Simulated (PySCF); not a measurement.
Molecule: SMILES C=C=C(C)C, C5H8.

Geometry (Å), atoms numbered from 1 in this order:
```xyz
13

C     2.342    0.428    0.408
C     1.073    0.196    0.187
C    -0.201   -0.037   -0.035
C    -1.065    0.943   -0.782
C    -0.868   -1.297    0.446
H     2.679    0.952    1.310
H     3.114    0.107   -0.301
H    -0.501    1.832   -1.093
H    -1.911    1.269   -0.154
H    -1.496    0.472   -1.681
H    -1.705   -1.056    1.123
H    -0.168   -1.953    0.979
H    -1.294   -1.857   -0.404
```

Geometry PBE0-D3(BJ)/def2-SVP throughout; GIAO in PySCF, gas phase, one conformer, non-relativistic; equivalent atoms averaged; basis pcSseg-2.

**Question.** How do the shifts δ (against TMS at the same level) depend on the functional? (ppm; last column core-seconds on shared hosts with different chips, so compare them loosely)

**Answer.** 
```csv
functional,kind,C2,C3,C1,C4/C5,H6/H7,H8/H9/H10/H11/H12/H13,core-s
HF,Hartree–Fock,228.4,102.7,75.8,21.1,4.71,1.73,13
LDA,LDA,230.1,105.8,78.2,22.8,4.79,1.74,30
PBE,GGA,223.4,103.4,75.2,23.5,4.73,1.75,38
BLYP,GGA,225.1,104.2,74.0,23.9,4.69,1.79,38
BP86,GGA,222.9,103.2,75.1,23.5,4.72,1.75,37
OPBE,GGA,215.6,99.9,74.2,23.0,4.76,1.72,39
KT2,GGA,211.4,97.6,70.3,23.2,4.66,1.78,39
KT3,GGA,210.2,97.3,69.9,23.3,4.66,1.78,35
B97-D,GGA,217.5,101.2,72.8,23.7,4.70,1.79,36
B3LYP,global hybrid,228.0,104.9,75.9,23.2,4.72,1.76,28
PBE0,global hybrid,226.5,104.1,77.2,22.7,4.76,1.72,28
mPW1PW91,global hybrid,227.0,104.3,77.3,22.7,4.75,1.72,26
WP04,global hybrid,229.4,106.2,77.9,23.8,4.62,1.69,43
B97-2,global hybrid,222.3,102.6,75.6,22.9,4.73,1.73,36
BHandHLYP,global hybrid,230.2,105.0,77.0,22.3,4.73,1.74,38
CAM-B3LYP,range-separated hybrid,230.5,106.0,77.9,22.3,4.70,1.73,54
wB97X-D,range-separated hybrid,227.4,105.3,78.2,22.6,4.72,1.69,57
LC-wPBE,range-separated hybrid,231.3,106.8,81.7,21.4,4.72,1.63,63
```

**Question.** Which nucleus moves most, in ppm?

**Answer.** C2 (central carbon of an allene): from 210.2 ppm with KT3 to 231.3 ppm with LC-wPBE. The smallest spread is 0.16 ppm, at H8/H9/H10/H11/H12/H13. Proton shifts span only some 12 ppm, so a few tenths of a ppm matter as much there as several ppm in carbon.

Hardware used for the timed runs behind this: one thread of Arm Neoverse V2 (where recorded). Some machines were shared with other jobs.
